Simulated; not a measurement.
The input, for the program:

```yaml
crystal:
  periodic: [false, false, false]
  atoms:
    - {symbol: Ti, position_ang: [0.000000, 0.000000, 0.000000]}
    - {symbol: Ge, position_ang: [0.000000, 0.000000, 2.598600]}
basis:
  gaussian: {orbitals: STO-3G}
total_charge: 1
magnetization: {spin_polarized: false, initial_magnetization: 3}
correlation: {active_space: {window: {electrons: 5, orbitals: 5}, states: [{multiplicity: 4, irrep: T2g, weights: [1]}]}}
```

```sh
$ dft run in.yaml --threads 1 --pin off --events-out ev --progress --plain --max-ram 2393MiB
```

Question: How does this run end?

Answer: Stopped by an error. The input was made wrong on purpose (irrep not in the group), so the run isn't a sound calculation of what was asked.
```
575 factors; integrals over basis functions are off by at most 1.1e-7 eV
mean field evaluation 1: about -78667.5410 eV, gradient 2.3e1 eV
mean field evaluation 2: about -78667.5528 eV, gradient 2.3e1 eV
mean field evaluation 4: about -78672.6344 eV, gradient 5.7e0 eV
mean field evaluation 8: about -78673.0427 eV, gradient 1.9e-1 eV
mean field evaluation 16: about -78673.0445 eV, gradient 1.5e-2 eV
mean field evaluation 32: about -78672.3616 eV, gradient 4.7e0 eV
mean field evaluation 64: about -78672.9136 eV, gradient 1.2e0 eV
mean field evaluation 96: about -78673.3049 eV, gradient 6.7e-1 eV
mean field evaluation 128: about -78673.0802 eV, gradient 6.8e-1 eV
mean field evaluation 160: about -78672.5902 eV, gradient 2.7e-2 eV
mean field evaluation 192: about -78673.0248 eV, gradient 1.9e-1 eV
mean field -78673.31691909 eV, -2891.1910700872 hartree, gradient 1.4e-6 eV, S^2 3.750000; 20 other end points of the search recorded, 0 dependent functions left out
reference -78673.31691909 eV, -2891.1910700872 hartree; 28, 25 occupied and 8, 11 virtual orbitals, 575 factors
Error: the irrep T2g is not accepted for these orbitals, which take A1, B1, B2, A2, or 1 to 4
```

Run time: a run of the calculation behind this (2 atoms in its input) lasted 21 s of wall time on one thread of Intel Xeon at 2.5 GHz. The host was shared, and the program was a development build.
